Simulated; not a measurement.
Reaction: CH4S (SMILES CS) → CH3 (SMILES [CH3], doublet) + HS (SMILES [SH], doublet) (the C-S bond breaks)
Each species at its own B3LYP-D3(BJ)/def2-TZVP minimum.

Quantity: bond dissociation energy (enthalpy at 298 K, B3LYP-D3(BJ) rigid-rotor harmonic-oscillator terms), in kcal/mol. Radicals and triplets start from unrestricted determinants; spin-orbit coupling is neglected. CBS(X,Y): correlation extrapolated as X^-3, Hartree-Fock from the larger set (Q,5: extrapolated as (X+1)exp(-9√X)). A bracket is a step between two methods taken in the basis named. Functionals run without relativity, which enters their misses. '+ core + X2C': CCSD(T) terms for core correlation (cc-pwCVTZ, 1s frozen past Ne) and scalar relativity (cc-pVTZ-DK).

CCSD(T)/CBS(cc-pV(Q+d)Z,cc-pV(5+d)Z) + [CCSDT(Q) - CCSD(T)]/cc-pV(D+d)Z + core + X2C gives 75.3 kcal/mol.

How far off this value is PBE/def2-TZVPD, in which direction, and which of these levels come nearer: PBE0/def2-TZVPD, wB97M-V/def2-TZVPD, CCSD(T)/CBS(cc-pV(Q+d)Z,cc-pV(5+d)Z) + core + X2C?

PBE gives 75.8 kcal/mol, 0.5 kcal/mol above it. Differences of the others: PBE0/def2-TZVPD -1.8; wB97M-V/def2-TZVPD 0.5; CCSD(T)/CBS(cc-pV(Q+d)Z,cc-pV(5+d)Z) + core + X2C -0.1 kcal/mol. Nearer than PBE: CCSD(T)/CBS(cc-pV(Q+d)Z,cc-pV(5+d)Z) + core + X2C.
